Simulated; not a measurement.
`FCC1CC1` → `FC1CC1` + `[CH2]` (triplet) at 500 K and 1 bar (formal loss of a carbene).

Computed with an electronic-structure code on PBE0-D4/def2-TZVP structures; ΔE is electronic, products minus reactants. CCSD(T)/CBS is the MP2 limit (def2-TZVPP, def2-QZVPP) plus CCSD(T) − MP2 in def2-TZVPP, frozen cores. This one scheme is used for every species. Triplets are unrestricted, without spin–orbit coupling. One conformer a species, not always the lowest.

| species | CCSD(T)/CBS energy (Eh) | H − E (kJ/mol) | S (J/(mol·K)) |
| --- | --- | --- | --- |
| `FCC1CC1` | -256.17913 | 308.7 | 358.9 |
| `FC1CC1` | -216.91305 | 223.6 | 314.4 |
| `[CH2]` (triplet) | -39.09499 | 62.7 | 213.9 |

H − E and S are ideal-gas, rigid-rotor, harmonic terms from PBE0-D4/def2-TZVP, for one conformer and one mirror image of each species, with the whole ground term of open shells counted as degenerate. 1 Eh = 2625.50 kJ/mol, R = 8.31446 J/(mol·K).

**Question.** By hand: ΔE, ΔH, ΔS and ΔG.

**Answer.** ΔE = (-216.91305) + (-39.09499) − (-256.17913) = 0.17109 Eh = 449.2 kJ/mol. Δ(H − E) = 223.6 + 62.7 − 308.7 = -22.4, so ΔH = 426.8 kJ/mol. ΔS = 314.4 + 213.9 − 358.9 = 169.4 J/(mol·K). ΔG = 426.8 − 500 × (169.4)/1000 = 342.1 kJ/mol.

**Question.** By hand: the equilibrium constant, and the temperature at which ΔG would vanish if ΔH and ΔS stayed fixed.

**Answer.** log₁₀ K = −ΔG/(RT ln 10) = -35.7. ΔG = 0 at ΔH/ΔS = 2519 K, far beyond where these terms or the molecules hold.

The number of gas molecules changes by +1, which sets the sign of ΔS. A doubt of 5 kJ/mol in ΔE shifts log₁₀ K by 0.5 here. Other conformers and mirror images would add mixing entropy, several J/(mol·K) or more a flexible species. A triplet takes part, so the spin changes. These are equilibria of isolated gas molecules and say nothing of rates. Largest T1 diagnostic: 0.011 (customary marks: 0.02 for closed shells, 0.045 for open ones).

Wall times of runs on species here (3 to 12 atoms): PBE0-D4/def2-TZVPP single point (3 runs), 0.5 to 2.6 s each; PBE0-D4/def2-TZVP relaxation (3 runs), 2.4 to 20 s each; MP2/def2-QZVPP single point (2 runs), 21 to 23 s each; PBE0-D4/def2-TZVP vibrational analysis (3 runs), 1.9 s to 2.2 min each. They ran on 2 to 4 threads of AMD EPYC 7R13 or Arm Neoverse V1 (where recorded). Some hosts were shared with other jobs. The program was a development build.
